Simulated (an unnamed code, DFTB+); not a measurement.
**Loss of C2H6: C4H8O → C2H2O + C2H6**

Species: C4H8O (ethyl vinyl ether) `C=COCC`, singlet; C2H2O (ethenone) `C=C=O`, singlet; C2H6 (ethane) `CC`, singlet. This is a balance of energies; it says nothing on the path, which may need atoms to shift.

Shapes, held fixed at every level: PBE0-D4/def2-TZVP. Flexible molecules stand in one conformer, not always the lowest. Programs: unnamed code, DFTB+ 25.1. The zero-point and thermal change to 298 K, harmonic and unscaled (PBE0-D4/def2-TZVP), is -14.3 kJ/mol.

Task: Estimate the reaction enthalpy at 298 K.

Result: From tabulated heats of formation (Active Thermochemical Tables, CRC Handbook of Chemistry and Physics), ΔH(298 K) = +8.5 kJ/mol. Nearest: BHLYP-D4/def2-TZVPP (+0.8); farthest: DFTB2-D4 (-40.6). 6 of 9 levels lie within 10 kJ/mol. The wrong sign comes from DFTB2-D4, HF/def2-TZVPP, MP2/def2-SVP. The CBS estimate extrapolates MP2 from def2-TZVPP and def2-QZVPP and adds CCSD(T) − MP2 in the triple-zeta set, cores frozen. Core time is wall time times threads, on shared x86 and Arm servers, and rough.

```tsv
level	kind	ΔH (kJ/mol)	computed − measured	core time (all species)
DFTB2-D4	semi-empirical	-32.2	-40.6	–
HF/def2-TZVPP	Hartree–Fock	-16.3	-24.8	–
PBE0/def2-SVP	global hybrid	+13.5	+5.1	21 s
BHLYP-D4/def2-TZVPP	global hybrid	+9.2	+0.8	12 s
PBE0-D4/def2-TZVPP	global hybrid	+9.7	+1.3	11 s
wB97M-V/def2-TZVPP	range-separated hybrid	+3.7	-4.8	42 s
MP2/def2-SVP	perturbation theory	-5.1	-13.6	–
CCSD(T)/def2-SVP	coupled cluster or CI	+2.9	-5.6	18 s
CCSD(T)/CBS estimate	coupled cluster or CI	+11.0	+2.5	22 min
```

Run times, on 1 to 4 threads of various AMD EPYC, Arm Neoverse and Intel Xeon processors (where recorded): for example, PBE0-D4/def2-TZVP vibrational analysis in the unnamed code (3 runs, 5 to 13 atoms), 20 s to 2.7 min each on 2 to 4 threads. Some hosts were shared with other jobs. The unnamed code was a development build.
